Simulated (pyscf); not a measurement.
C₇H₈ (SMILES Cc1ccccc1) + SiH₂ (SMILES [SiH2]) [singlet] -> C₇H₁₀Si (SMILES CC12C=CC(C=C1)[SiH2]2) (cycloaddition; singlet surface; none broken, C–Si, C–Si formed). Single points on ωB97X-D3(BJ)/def2-SVP structures (PySCF, gas phase). Energies in eV from the separated reactants.

| level | barrier | reaction energy |
|---|---|---|
| ωB97X-D3(BJ)/def2-TZVP | ___ | -1.29 |
| r²SCAN/def2-TZVP | ___ | ___ |
| PBE0-D3(BJ)/def2-TZVP | 0.32 | -1.14 |
| M06-2X/def2-TZVP | 0.60 | -0.91 |
| ωB97M-D3(BJ)/def2-TZVP | 0.65 | -0.91 |
| HF/def2-TZVP | 1.69 | -0.25 |

Task: Fill in the missing entries.

Result: 
- ωB97X-D3(BJ)/def2-TZVP, barrier: 0.45
- r²SCAN/def2-TZVP, barrier: 0.35
- r²SCAN/def2-TZVP, reaction energy: -1.00

The functionals in the table span 0.33 eV in this barrier, from PBE0-D3(BJ) to ωB97M-D3(BJ)/def2-TZVP. On the reactant side the descent ends in a bound adduct (not fully relaxed), 0.65 eV under the separated species and 1.10 eV under the saddle at ωB97X-D3(BJ)/def2-TZVP. One saddle was located; it need not be the lowest between these sides.
